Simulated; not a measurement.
System: formic acid, CH$_{2}$O$_{2}$, charge 0, multiplicity 1. SMILES: O=CO

Atoms: O1, C2, O3, H4, H5. Bonds: O1-C2, O1-H4, C2-O3, C2-H5.

Optimised bond lengths (Å) and angles (degrees) at several levels: HF/def2-TZVP with the program; B3LYP-D3(BJ)/def2-TZVP with the program; wB97X-V/def2-TZVP with the program.

```
coordinate  HF/def2-TZVP  B3LYP-D3(BJ)/def2-TZVP  wB97X-V/def2-TZVP
----------  ------------  ----------------------  -----------------
O1-C2                [?]                   1.344              1.342
O1-H4                [?]                   0.972              0.970
C2-O3                [?]                   1.197              1.197
C2-H5                [?]                   1.097              1.099
C2-O1-H4             [?]                   107.7              107.2
O1-C2-O3             [?]                   125.2              124.8
```

Question: Fill in the missing entries.

Answer: 
- O1-C2, HF/def2-TZVP: 1.319
- O1-H4, HF/def2-TZVP: 0.948
- C2-O3, HF/def2-TZVP: 1.175
- C2-H5, HF/def2-TZVP: 1.085
- C2-O1-H4, HF/def2-TZVP: 109.3
- O1-C2-O3, HF/def2-TZVP: 124.9
